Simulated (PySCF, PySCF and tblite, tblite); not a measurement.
# C5H12: conformers and averaged spectra, part 3 of 4

PySCF and tblite. Atoms count from 0. The steps go on from the part before.

## 14. Shieldings, conformer 4: PBE0/pcSseg-1

Job settings and geometry (Å):

```
{"job": {"xc": "PBE0", "basis": "pcSseg-1", "kind": "nmr", "pop": false}, "charge": 0, "multiplicity": 1}
C      1.802947    -0.379229     0.319772
C      1.188156     0.445947    -0.801602
C     -0.232201     0.956786    -0.564130
C     -1.319130    -0.109966    -0.395110
C     -1.523131    -0.616093     1.027379
H      1.764829     0.156799     1.282242
H      1.286036    -1.341409     0.455333
H      2.859204    -0.606909     0.108544
H      1.199723    -0.145797    -1.734784
H      1.835762     1.317942    -0.998012
H     -0.498072     1.596709    -1.421996
H     -0.240573     1.626228     0.316004
H     -1.102268    -0.958731    -1.069435
H     -2.277626     0.305455    -0.749949
H     -1.793243     0.211984     1.702652
H     -2.336186    -1.357142     1.073563
H     -0.621222    -1.090544     1.439621
```

The program printed:

```text
coarse grid: 12872 points
cycle   1  E = -197.4061615731  dE =  1.338e-01  |g| = 4.042e-01  |ddm| = 3.284e+00
cycle   2  E = -197.3919266059  dE =  1.423e-02  |g| = 4.783e-01  |ddm| = 7.640e-01
cycle   3  E = -197.4523596776  dE = -6.043e-02  |g| = 2.705e-02  |ddm| = 4.145e-01
cycle   4  E = -197.4524979119  dE = -1.382e-04  |g| = 1.047e-02  |ddm| = 3.358e-02
cycle   5  E = -197.4525209213  dE = -2.301e-05  |g| = 3.693e-03  |ddm| = 1.069e-02
cycle   6  E = -197.4525241464  dE = -3.225e-06  |g| = 4.262e-04  |ddm| = 3.089e-03
final grid: 120504 points
cycle   7  E = -197.4841567517  dE = -3.161e-05  |g| = 8.446e-03  |ddm| = 2.263e-02
cycle   8  E = -197.4841486213  dE =  8.130e-06  |g| = 1.020e-02  |ddm| = 1.505e-02
cycle   9  E = -197.4841755491  dE = -2.693e-05  |g| = 3.519e-04  |ddm| = 8.304e-03
cycle  10  E = -197.4841755752  dE = -2.613e-08  |g| = 1.064e-04  |ddm| = 4.245e-04
cycle  11  E = -197.4841755775  dE = -2.357e-09  |g| = 3.950e-05  |ddm| = 1.009e-04
cycle  12  E = -197.4841755779  dE = -3.715e-10  |g| = 4.712e-06  |ddm| = 3.706e-05
converged SCF energy = -197.4841755779

GIAO shielding tensors (ppm)
atom      isotropic    diamagn.    paramagn.     s11        s22        s33       span
  0 C      167.514     247.696     -80.182    156.171    167.092    179.280     23.108
  1 C      156.375     245.809     -89.434    148.635    151.571    168.919     20.284
  2 C      151.480     247.044     -95.564    143.781    151.263    159.397     15.616
  3 C      158.562     246.437     -87.875    147.469    156.353    171.865     24.397
  4 C      165.603     247.097     -81.495    152.057    160.883    183.868     31.811
  5 H       30.526      30.342       0.184     27.018     28.806     35.754      8.736
  6 H       30.075      30.998      -0.924     25.733     29.908     34.583      8.850
  7 H       30.136      28.319       1.817     25.611     27.409     37.387     11.777
  8 H       30.022      30.521      -0.499     25.728     28.803     35.535      9.806
  9 H       29.741      29.718       0.023     24.377     28.507     36.339     11.963
 10 H       29.568      30.748      -1.180     24.094     28.857     35.754     11.660
 11 H       30.382      31.702      -1.320     26.678     29.651     34.817      8.139
 12 H       30.161      31.219      -1.058     26.541     29.165     34.776      8.235
 13 H       29.703      30.076      -0.373     24.140     28.838     36.131     11.991
 14 H       30.442      29.732       0.710     26.926     28.177     36.222      9.296
 15 H       30.204      28.441       1.763     25.786     27.269     37.556     11.770
 16 H       30.078      31.029      -0.951     24.990     30.810     34.434      9.444
```

Run time: 7.9 s. Hardware: 1 thread of AMD EPYC 9R45, shared host; peak memory 0.76 GiB.

This run: HOMO -8.65 eV, LUMO 1.49 eV; dipole 0.11 D.

## 15. Single-point energy, conformer 4: PBE0/def2-TZVP

Changed since step 14:

```diff
@@ -1,2 +1,2 @@
-{"job": {"xc": "PBE0", "basis": "pcSseg-1", "kind": "nmr", "pop": false}, "charge": 0, "multiplicity": 1}
+{"job": {"xc": "PBE0", "basis": "def2-TZVP", "kind": "sp"}, "charge": 0, "multiplicity": 1}
 C      1.802947    -0.379229     0.319772
```

The program printed:

```text
coarse grid: 12872 points
cycle   1  E = -197.5407142752  dE =  1.216e-01  |g| = 4.292e-01  |ddm| = 2.612e+00
cycle   2  E = -197.5216544086  dE =  1.906e-02  |g| = 5.164e-01  |ddm| = 7.722e-01
cycle   3  E = -197.5912599679  dE = -6.961e-02  |g| = 3.304e-02  |ddm| = 4.521e-01
cycle   4  E = -197.5914721022  dE = -2.121e-04  |g| = 1.480e-02  |ddm| = 4.309e-02
cycle   5  E = -197.5915221758  dE = -5.007e-05  |g| = 4.002e-03  |ddm| = 1.358e-02
cycle   6  E = -197.5915258510  dE = -3.675e-06  |g| = 6.634e-04  |ddm| = 2.883e-03
final grid: 120504 points
cycle   7  E = -197.5791870008  dE = -7.550e-05  |g| = 8.472e-03  |ddm| = 7.337e-02
cycle   8  E = -197.5791794598  dE =  7.541e-06  |g| = 9.983e-03  |ddm| = 1.388e-02
cycle   9  E = -197.5792048116  dE = -2.535e-05  |g| = 5.634e-04  |ddm| = 7.749e-03
cycle  10  E = -197.5792048848  dE = -7.319e-08  |g| = 1.584e-04  |ddm| = 7.008e-04
cycle  11  E = -197.5792048903  dE = -5.465e-09  |g| = 5.627e-05  |ddm| = 1.592e-04
cycle  12  E = -197.5792048910  dE = -7.263e-10  |g| = 9.480e-06  |ddm| = 4.463e-05
converged SCF energy = -197.5792048910
```

Wall time 7.4 s (1 thread of AMD EPYC 9R45, shared host); peak memory 0.93 GiB.

Key values: HOMO -8.60 eV, LUMO 1.20 eV; dipole 0.15 D.

## 16. Couplings, conformer 1: B3LYP/pcSseg-1+pcJ-1

Job settings and geometry (Å):

```
{"job": {"xc": "B3LYP", "basis": {"default": "pcSseg-1", "H": "pcJ-1"}, "nuclei": ["H", "F", "P", "Si", "B"], "kind": "j"}, "charge": 0, "multiplicity": 1}
C      2.411136    -0.167628    -0.220035
C      0.973884    -0.446335     0.189690
C      0.058416     0.760549     0.024142
C     -1.378375     0.544302     0.490069
C     -2.153436    -0.490694    -0.312248
H      2.847175     0.647529     0.380032
H      3.051317    -1.053995    -0.091862
H      2.472612     0.136493    -1.277810
H      0.945602    -0.777248     1.243707
H      0.584892    -1.294043    -0.399940
H      0.054367     1.068739    -1.037592
H      0.491313     1.611246     0.579735
H     -1.912893     1.508383     0.446266
H     -1.372306     0.254445     1.555879
H     -2.175921    -0.228149    -1.382867
H     -1.708644    -1.494689    -0.229427
H     -3.196139    -0.566877     0.032348
```

The program printed:

```text
coarse grid: 12872 points
cycle   1  E = -197.6595568351  dE =  8.787e-02  |g| = 4.788e-01  |ddm| = 2.842e+00
cycle   2  E = -197.6254681549  dE =  3.409e-02  |g| = 6.031e-01  |ddm| = 9.168e-01
cycle   3  E = -197.7236692412  dE = -9.820e-02  |g| = 2.961e-02  |ddm| = 5.246e-01
cycle   4  E = -197.7238091201  dE = -1.399e-04  |g| = 1.614e-02  |ddm| = 4.102e-02
cycle   5  E = -197.7238670269  dE = -5.791e-05  |g| = 4.778e-03  |ddm| = 1.521e-02
cycle   6  E = -197.7238724043  dE = -5.377e-06  |g| = 4.866e-04  |ddm| = 3.563e-03
final grid: 120504 points
cycle   7  E = -197.7668288975  dE = -4.024e-05  |g| = 6.053e-03  |ddm| = 2.134e-02
cycle   8  E = -197.7668233654  dE =  5.532e-06  |g| = 7.576e-03  |ddm| = 1.066e-02
cycle   9  E = -197.7668384020  dE = -1.504e-05  |g| = 2.415e-04  |ddm| = 6.019e-03
cycle  10  E = -197.7668384106  dE = -8.610e-09  |g| = 1.570e-04  |ddm| = 3.883e-04
cycle  11  E = -197.7668384163  dE = -5.755e-09  |g| = 3.133e-05  |ddm| = 1.339e-04
cycle  12  E = -197.7668384166  dE = -2.268e-10  |g| = 3.665e-06  |ddm| = 2.577e-05
converged SCF energy = -197.7668384166

Indirect spin-spin couplings (Hz)
  i      j    bonds     total        FC       PSO       DSO        SD
  5 H    6 H    2    -14.103   -13.946     2.445    -2.602         -
  5 H    7 H    2    -13.900   -13.765     2.353    -2.487         -
  5 H    8 H    3      4.342     4.478     0.433    -0.569         -
  5 H    9 H    3     16.123    16.543     2.383    -2.803         -
  5 H   10 H    4     -0.383    -0.250     0.415    -0.548         -
  5 H   11 H    4     -0.152    -0.323    -1.147     1.318         -
  6 H    7 H    2    -14.275   -14.121     2.441    -2.595         -
  6 H    8 H    3      3.672     3.809     0.376    -0.513         -
  6 H    9 H    3      3.824     3.945     0.331    -0.452         -
  6 H   10 H    4     -0.580    -0.344     1.237    -1.472         -
  6 H   11 H    4     -0.464    -0.226     1.262    -1.499         -
  6 H   12 H    5      0.192     0.356     1.041    -1.205         -
  6 H   13 H    5     -0.232    -0.111     0.698    -0.819         -
  7 H    8 H    3     16.329    16.754     2.394    -2.819         -
  7 H    9 H    3      4.213     4.341     0.413    -0.541         -
  7 H   10 H    4     -0.153    -0.308    -1.084     1.240         -
  7 H   11 H    4     -0.383    -0.264     0.315    -0.433         -
  7 H   12 H    5     -0.186    -0.068     0.728    -0.847         -
  8 H    9 H    2    -14.613   -14.616     1.823    -1.820         -
  8 H   10 H    3     14.173    14.582     2.326    -2.736         -
  8 H   11 H    3      3.829     3.934     0.365    -0.470         -
  8 H   12 H    4     -0.506    -0.291     1.176    -1.392         -
  8 H   14 H    5     -0.159     0.027     0.913    -1.099         -
  9 H   10 H    3      4.781     4.857     0.214    -0.290         -
  9 H   11 H    3     15.061    15.474     2.328    -2.741         -
  9 H   12 H    4     -0.929    -0.669     1.357    -1.617         -
  9 H   13 H    4     -0.418    -0.279     0.368    -0.506         -
  9 H   15 H    5      0.177    -0.238    -2.187     2.602         -
  9 H   16 H    5     -0.188    -0.066     0.733    -0.855         -
 10 H   11 H    2    -14.991   -14.999     1.808    -1.800         -
 10 H   12 H    3      2.956     3.053     0.305    -0.402         -
 10 H   13 H    3     14.101    14.507     2.335    -2.741         -
 10 H   15 H    4     -0.427    -0.269     0.460    -0.618         -
 10 H   16 H    4     -0.552    -0.324     1.217    -1.445         -
 11 H   12 H    3      5.137     5.185    -0.015    -0.033         -
 11 H   13 H    3      2.897     2.987     0.297    -0.387         -
 11 H   14 H    4     -0.513    -0.287     1.203    -1.429         -
 11 H   15 H    4     -0.895    -0.623     1.378    -1.650         -
 11 H   16 H    4      1.077     1.290     1.420    -1.634         -
 12 H   13 H    2    -15.390   -15.353     1.966    -2.003         -
 12 H   14 H    3      3.742     3.894     0.507    -0.659         -
 12 H   15 H    3     17.079    17.505     2.396    -2.822         -
 12 H   16 H    3      4.689     4.815     0.326    -0.452         -
 13 H   14 H    3     16.157    16.579     2.399    -2.821         -
 13 H   15 H    3      4.801     4.926     0.355    -0.481         -
 13 H   16 H    3      3.102     3.242     0.420    -0.559         -
 14 H   15 H    2    -13.716   -13.595     2.280    -2.400         -
 14 H   16 H    2    -14.415   -14.262     2.408    -2.561         -
 15 H   16 H    2    -14.576   -14.444     2.370    -2.502         -
```

It took 13 s on 1 thread of AMD EPYC 9R45, shared host; peak memory 0.91 GiB.

Key values: HOMO -8.59 eV, LUMO 1.22 eV; dipole 0.06 D.

## 17. Couplings, conformer 2: B3LYP/pcSseg-1+pcJ-1

Job settings and geometry (Å):

```
{"job": {"xc": "B3LYP", "basis": {"default": "pcSseg-1", "H": "pcJ-1"}, "nuclei": ["H", "F", "P", "Si", "B"], "kind": "j"}, "charge": 0, "multiplicity": 1}
C      2.445640     0.719103    -0.247978
C      1.343451    -0.181535     0.285886
C     -0.049405     0.227333    -0.172509
C     -1.160127    -0.668862     0.357336
C     -2.547033    -0.252280    -0.104894
H      2.300616     1.762622     0.075820
H      3.439330     0.398184     0.100401
H      2.463334     0.718142    -1.350025
H      1.372705    -0.189203     1.390166
H      1.534175    -1.224726    -0.023535
H     -0.082350     0.234812    -1.277893
H     -0.243983     1.271182     0.136562
H     -1.123334    -0.675432     1.461426
H     -0.962701    -1.710627     0.047377
H     -2.624073    -0.271298    -1.204226
H     -3.327329    -0.918279     0.294313
H     -2.785914     0.772893     0.221864
```

The program printed:

```text
coarse grid: 12872 points
cycle   1  E = -197.6619830728  dE =  8.775e-02  |g| = 4.766e-01  |ddm| = 2.851e+00
cycle   2  E = -197.6311913938  dE =  3.079e-02  |g| = 5.904e-01  |ddm| = 9.103e-01
cycle   3  E = -197.7257752853  dE = -9.458e-02  |g| = 2.447e-02  |ddm| = 5.163e-01
cycle   4  E = -197.7258588000  dE = -8.351e-05  |g| = 1.535e-02  |ddm| = 3.635e-02
cycle   5  E = -197.7259123574  dE = -5.356e-05  |g| = 4.346e-03  |ddm| = 1.453e-02
cycle   6  E = -197.7259167889  dE = -4.432e-06  |g| = 3.891e-04  |ddm| = 3.292e-03
final grid: 120504 points
cycle   7  E = -197.7680796357  dE = -4.112e-05  |g| = 6.481e-03  |ddm| = 2.177e-02
cycle   8  E = -197.7680737030  dE =  5.933e-06  |g| = 8.008e-03  |ddm| = 1.142e-02
cycle   9  E = -197.7680906210  dE = -1.692e-05  |g| = 1.967e-04  |ddm| = 6.456e-03
cycle  10  E = -197.7680906245  dE = -3.499e-09  |g| = 1.610e-04  |ddm| = 3.425e-04
cycle  11  E = -197.7680906307  dE = -6.265e-09  |g| = 2.195e-05  |ddm| = 1.330e-04
cycle  12  E = -197.7680906308  dE = -1.107e-10  |g| = 2.309e-06  |ddm| = 1.878e-05
converged SCF energy = -197.7680906308

Indirect spin-spin couplings (Hz)
  i      j    bonds     total        FC       PSO       DSO        SD
  5 H    6 H    2    -14.211   -14.054     2.452    -2.609         -
  5 H    7 H    2    -13.884   -13.749     2.362    -2.497         -
  5 H    8 H    3      4.257     4.397     0.455    -0.595         -
  5 H    9 H    3     16.315    16.743     2.411    -2.839         -
  5 H   10 H    4     -0.384    -0.259     0.364    -0.488         -
  5 H   11 H    4     -0.156    -0.318    -1.101     1.262         -
  6 H    7 H    2    -14.218   -14.061     2.452    -2.608         -
  6 H    8 H    3      3.737     3.874     0.390    -0.526         -
  6 H    9 H    3      3.737     3.874     0.389    -0.526         -
  6 H   10 H    4     -0.529    -0.295     1.243    -1.476         -
  6 H   11 H    4     -0.530    -0.296     1.243    -1.477         -
  6 H   12 H    5     -0.228    -0.114     0.690    -0.804         -
  6 H   13 H    5     -0.228    -0.114     0.690    -0.804         -
  6 H   15 H    6      0.255     0.371     0.708    -0.824         -
  7 H    8 H    3     16.318    16.745     2.411    -2.839         -
  7 H    9 H    3      4.257     4.397     0.455    -0.595         -
  7 H   10 H    4     -0.155    -0.316    -1.102     1.263         -
  7 H   11 H    4     -0.384    -0.259     0.363    -0.488         -
  8 H    9 H    2    -14.763   -14.750     1.895    -1.908         -
  8 H   10 H    3     14.318    14.732     2.338    -2.752         -
  8 H   11 H    3      4.274     4.365     0.313    -0.405         -
  8 H   13 H    4     -0.366    -0.271     0.269    -0.364         -
  8 H   15 H    5     -0.228    -0.114     0.690    -0.804         -
  9 H   10 H    3      4.277     4.369     0.312    -0.404         -
  9 H   11 H    3     14.327    14.741     2.338    -2.752         -
  9 H   12 H    4     -0.367    -0.271     0.268    -0.363         -
  9 H   15 H    5     -0.228    -0.114     0.690    -0.804         -
 10 H   11 H    2    -14.452   -14.484     1.745    -1.713         -
 10 H   12 H    3     14.318    14.731     2.338    -2.752         -
 10 H   13 H    3      4.281     4.373     0.312    -0.403         -
 10 H   14 H    4     -0.155    -0.316    -1.101     1.262         -
 10 H   15 H    4     -0.530    -0.296     1.243    -1.477         -
 10 H   16 H    4     -0.384    -0.259     0.364    -0.489         -
 11 H   12 H    3      4.268     4.360     0.313    -0.405         -
 11 H   13 H    3     14.313    14.727     2.338    -2.752         -
 11 H   14 H    4     -0.383    -0.259     0.363    -0.487         -
 11 H   15 H    4     -0.529    -0.295     1.243    -1.476         -
 11 H   16 H    4     -0.157    -0.318    -1.102     1.264         -
 12 H   13 H    2    -14.763   -14.751     1.895    -1.908         -
 12 H   14 H    3     16.325    16.752     2.411    -2.839         -
 12 H   15 H    3      3.741     3.877     0.389    -0.526         -
 12 H   16 H    3      4.258     4.397     0.456    -0.595         -
 13 H   14 H    3      4.260     4.400     0.456    -0.595         -
 13 H   15 H    3      3.736     3.873     0.390    -0.527         -
 13 H   16 H    3     16.326    16.754     2.411    -2.839         -
 14 H   15 H    2    -14.218   -14.062     2.452    -2.609         -
 14 H   16 H    2    -13.889   -13.754     2.362    -2.497         -
 15 H   16 H    2    -14.224   -14.067     2.451    -2.608         -
```

Run time: 13 s. Hardware: 1 thread of AMD EPYC 9R45, shared host; peak memory 0.87 GiB.

In short: HOMO -8.74 eV, LUMO 1.22 eV; dipole 0.08 D.

(Part 3 of 4 ends here.)
